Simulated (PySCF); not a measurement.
C$_{2}$H$_{2}$Cl, charge -1, singlet, at the geometry of the source list; HF/cc-pVDZ, IEF-PCM(water) run with PySCF.

This input is right and runs as meant.

Input for PySCF:
```python
from pyscf import gto, scf, solvent

mol = gto.Mole()
mol.atom = '''
    C    -0.306533   -0.145510    0.000000
    C     0.996690    0.126981    0.000000
    Cl   -0.938088   -1.756506    0.000000
    H    -1.077631    0.615437    0.000000
    H     1.325563    1.159599    0.000000
'''
mol.basis = 'cc-pvdz'
mol.charge = -1
mol.spin = 0
mol.verbose = 4
mol.build()

mf = scf.RHF(mol)
mf = mf.PCM()
mf.with_solvent.method = 'IEF-PCM'
mf.with_solvent.eps = 78.3553
mf.kernel()
```

It converges to -536.40024 Eh.

Edit:
```diff
 mf = mf.PCM()
-mf.with_solvent.method = 'IEF-PCM'
+mf.with_solvent.method = 'IEFPCM-SMD'
 mf.with_solvent.eps = 78.3553
```

What does the program do after this edit?

The model's name is misspelt. The program stops before any SCF cycle: `RuntimeError: Unknown implicit solvent model: IEFPCM-SMD`.

Edit:
```diff
 mf = scf.RHF(mol)
-mf = mf.PCM()
-mf.with_solvent.method = 'IEF-PCM'
-mf.with_solvent.eps = 78.3553
+mf.PCM()
 mf.kernel()
```

What happens when this is run?

mf.PCM() returns a new object, which wasn't kept. The run ends without an error, but with the wrong result: -536.29619 Eh against -536.40024 Eh for the correct input (65.3 kcal/mol).

Edit:
```diff
 mf.with_solvent.method = 'IEF-PCM'
-mf.with_solvent.eps = 78.3553
+mf.with_solvent.eps = 1.78
 mf.kernel()
```

What happens when this is run?

The optical dielectric constant of water was typed for the static one. The run ends without an error, but with the wrong result: -536.34071 Eh against -536.40024 Eh for the correct input (37.35 kcal/mol).
